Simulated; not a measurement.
C3H3FOS can be A, `C#CC(O)(F)S`, or B, `FC1CC(=S)O1`.

Isolated molecules relaxed with PBE0-D4/def2-TZVP; ΔE leaves out vibrations. CCSD(T)/CBS is the MP2 limit (def2-TZVPP, def2-QZVPP) plus CCSD(T) − MP2 in def2-TZVPP, frozen cores. DFT in def2-TZVPP. Each species was taken in one conformer, which may not be the lowest.

A:

```xyz
9

C     1.036   -0.744    1.752
C     0.487   -0.445    0.732
C    -0.169   -0.046   -0.506
O    -1.023   -1.030   -0.913
F     0.799    0.167   -1.465
S    -1.116    1.515   -0.311
H     1.521   -1.017    2.660
H    -1.501   -0.707   -1.688
H    -0.034    2.306   -0.262
```

B:

Z-matrix (Å, degrees):
```
C
C 1 1.521
O 1 1.433 2 90.4
F 1 1.348 2 115.4 3 -113.1
H 1 1.091 2 119.4 3 114.5
C 2 1.509 1 83.6 3 -1.8
H 2 1.090 1 113.6 3 111.7
H 2 1.089 1 117.5 3 -117.1
S 6 1.596 2 138.0 1 -176.4
```

(1) Which is lower in electronic energy at CCSD(T)/CBS, and by how much? (Best estimate.)

(2) Give E(B) − E(A) in kJ/mol with CCSD(T)/def2-TZVPP, BLYP-D4, HF/def2-TZVPP, B2PLYP, r2SCAN-D4, MP2/def2-TZVPP, PBE0-D4. (An estimate is asked.)

(3) Does the order hold for the free energy at 298.15 K (harmonic terms from PBE0-D4)? (An estimate is asked.)

Largest T1 diagnostic: 0.016.

Answers

(1) Computed: B, by 108.5 kJ/mol.

(2) The program gave: CCSD(T)/def2-TZVPP -114.4, BLYP-D4 -113.5, HF/def2-TZVPP -106.1, B2PLYP -115.2, r2SCAN-D4 -133.5, MP2/def2-TZVPP -112.7, PBE0-D4 -139.8. None reverses the order clearly.

(3) Computed: Yes: G(B) − G(A) = -89.2 kJ/mol, for one conformer each.

In def2-TZVPP, CCSD(T) changes the Hartree–Fock value by −8.3 kJ/mol (the triples alone add −3.6 kJ/mol) and MP2 changes it by −6.6 kJ/mol. At CCSD(T), def2-SVP lies −9.5 kJ/mol from the extrapolated value and def2-TZVPP −5.9 kJ/mol.

Wall-clock times of runs on species here (9 atoms): BLYP-D4/def2-TZVPP single point (2 runs), 1.6 to 1.8 s each; PBE0-D4/def2-TZVPP single point (2 runs), 2.3 to 2.5 s each; CCSD(T)/def2-SVP single point (2 runs), 4.3 to 4.9 s each; MP2/def2-QZVPP single point (2 runs), 15 to 19 s each; CCSD(T)/def2-TZVPP single point (2 runs), 1.8 to 2 min each; PBE0-D4/def2-TZVP vibrational analysis (2 runs), 1.8 to 2 min each. They ran on 4 threads of AMD EPYC 7B13. The hosts were shared, and the program was a development build.
